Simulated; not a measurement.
# CHAl (triplet): trial inputs and their diagnosis at scale of all distances = 2.017

3 inputs are run for CHAl (triplet) as typed; the log has to tell whether the result can be used and what must change.

Program: an electronic-structure code, Gaussian basis. Level of theory: the settings change from run to run. These are calculated values, not measurements.

17 further runs of the same task are left out: 17 that didn't finish.

### Step 1. The system

The geometry derives from a PBE0/def2-TZVP stationary point (not a proven minimum). All distances are scaled together.

3 atoms, charge 0, spin multiplicity 3.

Atoms are counted from 1 here; the program's logs count them from 0.

No contacts short enough for the rule that draws bonds.

### Step 2. Try 1

File in.yaml:

```yaml
crystal:
  periodic: [false, false, false]
  atoms:
    - {symbol: Al, position_ang: [0.000000, 0.000000, 0.211987]}
    - {symbol: C, position_ang: [0.000000, 0.000000, -3.652989]}
    - {symbol: H, position_ang: [0.000000, 0.000000, 3.441002]}
basis:
  gaussian: {orbitals: "6-31G*"}
magnetization: {spin_polarized: false, initial_magnetization: 2}
correlation: {method: sc_nevpt2, electrons: valence}
scf: {lower_state_search: off}
```

On the command line:

```bash
$ dft run in.yaml --threads 1 --pin off --events-out ev --progress --plain --max-ram 2393MiB
```

Output:

```text
Error: this correlation method needs an active space: name one as the reference
```

It took 0.06 s on 1 thread of Intel Xeon at 2.50GHz, shared host.

What is wrong: The run was refused. This method needs an active space and has none. Fix: add an active_space block.

### Step 3. Try 2

File in.yaml:

```yaml
crystal:
  periodic: [false, false, false]
  atoms:
    - {symbol: Al, position_ang: [0.000000, 0.000000, 0.211987]}
    - {symbol: C, position_ang: [0.000000, 0.000000, -3.652989]}
    - {symbol: H, position_ang: [0.000000, 0.000000, 3.441002]}
basis:
  gaussian: {orbitals: 6-31G}
magnetization: {spin_polarized: false, initial_magnetization: 2}
hamiltonian: {xc: pbe}
correlation: {method: sc_nevpt2, electrons: outside_noble_gas, active_space: {window: {electrons: 4, orbitals: 4}}}
```

Same command.

Output:

```text
Error: invalid value for `correlation.active_space`: it starts from restricted Hartree–Fock orbitals; set hamiltonian.xc: hf without magnetization.spin_polarized
```

Wall time 0.03 s (1 thread of Intel Xeon at 2.50GHz, shared host).

Diagnosis: The run was refused. An active space is asked on a functional's orbitals. To mend it, start from Hartree-Fock.

### Step 4. Try 3

File in.yaml:

```yaml
crystal:
  periodic: [false, false, false]
  atoms:
    - {symbol: Al, position_ang: [0.000000, 0.000000, 0.211987]}
    - {symbol: C, position_ang: [0.000000, 0.000000, -3.652989]}
    - {symbol: H, position_ang: [0.000000, 0.000000, 3.441002]}
basis:
  gaussian: {orbitals: STO-3G, fitting: {mean_field: def2-universal-jkfit}}
correlation: {active_space: {window: {electrons: 4, orbitals: 4}}}
scf: {lower_state_search: light}
magnetization: {spin_polarized: true, initial_magnetization: 2}
```

Same command.

Output:

```text
Error: invalid value for `correlation.active_space`: it starts from restricted Hartree–Fock orbitals; set hamiltonian.xc: hf without magnetization.spin_polarized
```

Wall time 0.04 s (1 thread of Intel Xeon at 2.50GHz, shared host).

**Diagnosis.** The run was refused. An active space is asked on unrestricted orbitals. Cure: drop spin_polarized: true.

### Step 5. How the runs ended

```tsv
try	level	ended	cause	time
1	'sc_nevpt2'/6-31G*	refused	this method needs an active space and has none	0.06 s
2	NEVPT2(4,4)/6-31G	refused	an active space is asked on a functional's orbitals	0.03 s
3	CASSCF(4,4)/STO-3G	refused	an active space is asked on unrestricted orbitals	0.04 s
```

3 refused.
